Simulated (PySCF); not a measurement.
C₄H₆, SMILES `CC#CC` (charge 0, multiplicity 1)

The numbers are results of PBE-D3(BJ)/def2-TZVP // B3LYP-D3(BJ)/def2-TZVP run with PySCF, not measurements.

- HOMO: -5.92 eV
- dipole moment: 0.000 e·Å
- HOMO–LUMO gap: 6.57 eV
- LUMO: 0.65 eV
- total energy: -4240.09 eV
- cost: around 40 core-seconds (rough)

```xyz
10

C      2.0470    -0.1994    -0.0642
C      0.5978    -0.0582    -0.0707
C     -0.5978     0.0582    -0.0761
C     -2.0470     0.1994    -0.0826
H      2.3504    -1.1245     0.4312
H      2.5212     0.6317     0.4627
H      2.4453    -0.2198    -1.0811
H     -2.4789    -0.2144    -0.9967
H     -2.4974    -0.3227     0.7646
H     -2.3407     1.2497    -0.0211
```
Charge 0, spin multiplicity 1.
